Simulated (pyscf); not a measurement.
H₂N–Al(Cl)–Cl + hydrogen (H₂) -> Cl–AlH–Cl + ammonia (NH₃), a four-centre exchange (singlet surface; Al–N, H–H broken, Al–H, H–N formed). Single points on ωB97X-D3(BJ)/def2-SVP structures (PySCF, gas phase). Energies in kJ/mol from the separated reactants.

Small-basis levels: PySCF, no dispersion term, spherical d functions. AM1 to PM7: differences of heats of formation from MOPAC, which are fitted to 298 K values and so differ in kind from electronic energies by zero-point and thermal terms. GFN2-xTB: tblite. Cost: rough CPU time at the saddle relative to B3LYP/6-31G*, from one job on a shared machine.

```
level                   barrier  reaction energy        cost
----------------------  -------  ---------------  ----------
HF/STO-3G                 167.5            +79.6        0.05
HF/6-31G*                 130.5            +54.5        0.09
MP2/6-31G*                106.8            +88.9         0.1
BP86/6-31G*                63.3            +71.2           1
B3LYP/6-31G*               82.0            +70.6           1
B3LYP/6-311+G**            80.9            +63.1           1
PBE/def2-SVP               38.6            +68.8           1
GFN2-xTB                    9.9             +8.3           –
AM1                       189.6           +114.3           –
PM3                       220.6           +272.6           –
PM6                       271.7           +223.3           –
PM7                        89.8           +290.6           –
ωB97M-D3(BJ)/def2-TZVP     77.2            +72.7           –
```

Against the last row the barrier runs from -67.3 (GFN2-xTB) to +194.5 kJ/mol (PM6). At BP86/6-31G*, PBE/def2-SVP, PM3, PM7 this geometry lies under one side, so the entry may be no barrier of that level: it is a single point on another level's saddle. ωB97M-D3(BJ)/def2-TZVP has limits of its own. On the product side the descent ends in an adduct with a Al–N contact, 157.8 kJ/mol under the separated species and 155.4 kJ/mol under the saddle at ωB97X-D3(BJ)/def2-TZVP. What is counted as broken (Al–N) persists as a longer contact in the product adduct; parting that adduct is a step of its own. At the saddle there is also a short Al–H contact that neither side keeps. One saddle was located; it need not be the lowest between these sides.
